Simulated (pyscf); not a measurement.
Structures and frequencies: ωB97X-D3(BJ)/def2-SVP in PySCF.

Question: For the elementary gas-phase step `[O]=[Ru](=[O])=[O]` [singlet] + `[CH3][OH]` → `[CH3][O][RuH](=[O])(=[O])=[O]` (singlet surface; H–O broken, O–Ru, H–Ru formed), what barrier and reaction energy does ωB97M-D3(BJ)/def2-TZVP give, measured from the separated reactants?

Answer: ΔE‡ = 2.43 eV, ΔE = +2.16 eV. Zero-point energy shifts the barrier by -0.06 eV. It is an insertion, with an imaginary mode of 976i cm⁻¹. On the reactant side the descent ends in a complex, 0.20 eV under the separated species and 2.50 eV under the saddle at ωB97X-D3(BJ)/def2-TZVP. At ωB97X-D3(BJ) the barrier from the zero used here is 2.30 eV. The other spin state of O=Ru(=O)=O [singlet] is not in these data. H₃C–O–RuH(=O)(=O)=O lies 3.63 eV over its isomer H₃C–O–Ru(=O)(=O)–OH [singlet] (electronic energy, ωB97M-D3(BJ)). This is the saddle that the search found; another between the same sides may lie lower. One closed-shell reference is unstable to symmetry breaking; treat the single-reference values with care. Elements past Kr carry the def2 core potentials, without spin-orbit coupling.
